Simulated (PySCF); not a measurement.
Gas-phase reaction: 3 BF(OH)2 → 3 BH2F + 2 O3

Energies from PySCF, thermal terms from the rigid-rotor harmonic-oscillator model, ideal gas at 1 bar. † marks an energy on the PBE0/def2-TZVP geometry and frequencies; other levels use their own. CCSD(T) freezes the core. 6-31G* has spherical d functions here. All species are closed-shell singlets. BF(OH)2, BH2F: computed as isolated molecules; such fragments, hydroxides, amides, oligomers or adducts are transient or little studied in the gas. CCSD(T) isn't extrapolated to the basis-set limit; its ΔH°(298 K) is 2507.0 kJ in def2-SVP and 2508.2 kJ in def2-TZVPP. The harmonic model lacks anharmonicity and excited electronic states, which grow with temperature; levels with a mode under 35 cm⁻¹ are left out. Strong static correlation: O3. Internal rotation in BF(OH)2 is treated as a harmonic vibration of one conformer, which makes the entropy rough. Warning, large T1 diagnostic: O3 (CCSD(T)/def2-SVP†).

ΔH° and ΔS° at 298 K: CCSD(T)/def2-SVP† 2507 kJ, 315 J/K; HF/6-31G* 2764 kJ, 318 J/K; PBE0/def2-QZVP† 2527 kJ, 315 J/K.

Q: With the heat capacities included, give log10 K (1 bar) at 500, 600, 1000, 1400, 1800 K from CCSD(T)/def2-SVP†, HF/6-31G*, PBE0/def2-QZVP†.

A: 
```json
[
 {"T (K)": "500", "CCSD(T)/def2-SVP†": "-245.5", "HF/6-31G*": "-272.2", "PBE0/def2-QZVP†": "-247.6"},
 {"T (K)": "600", "CCSD(T)/def2-SVP†": "-201.9", "HF/6-31G*": "-224.2", "PBE0/def2-QZVP†": "-203.7"},
 {"T (K)": "1000", "CCSD(T)/def2-SVP†": "-115.0", "HF/6-31G*": "-128.3", "PBE0/def2-QZVP†": "-116.0"},
 {"T (K)": "1400", "CCSD(T)/def2-SVP†": "-77.9", "HF/6-31G*": "-87.3", "PBE0/def2-QZVP†": "-78.6"},
 {"T (K)": "1800", "CCSD(T)/def2-SVP†": "-57.3", "HF/6-31G*": "-64.6", "PBE0/def2-QZVP†": "-57.9"}
]
```
